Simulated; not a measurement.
Input (r2SCAN/def2-TZVPD):

Input:
```yaml
crystal:
  periodic: [false, false, false]
  atoms:
    - {symbol: C, position_ang: [-0.00000000, -0.00000000, -0.62581248]}
    - {symbol: N, position_ang: [0.00000000, 0.00000000, 0.53641070]}
basis:
  gaussian:
    orbitals: def2-TZVPD
hamiltonian:
  xc: {name: r2SCAN}
total_charge: 1
magnetization: {spin_polarized: true, initial_magnetization: 2}
```

Output:

```
Functional definition: r2SCAN
integrals: 0.01 GiB planned
353 factors; their error is unknown
mean field: 0.16 GiB planned
mean field evaluation 1: about -2500.7652 eV, gradient 4.4e1 eV
mean field evaluation 2: about -2458.6128 eV, gradient 9.3e1 eV
mean field evaluation 4: about -2508.2622 eV, gradient 2.4e0 eV
mean field evaluation 8: about -2508.2959 eV, gradient 4.7e-2 eV
mean field evaluation 16: about -2508.2938 eV, gradient 3.8e-5 eV
mean field evaluation 32: about -2508.2938 eV, gradient 5.5e-6 eV
mean field -2508.29378298 eV, -92.1780963418 hartree, gradient 2.6e-5 eV, S^2 2.011030; 2 other end points of the search recorded, 0 dependent functions left out
reference -2508.29379014 eV, -92.1780966049 hartree; 7, 5 occupied and 67, 69 virtual orbitals, 353 factors
Total energy: -2508.29379014 eV, -92.1780966049 hartree
```
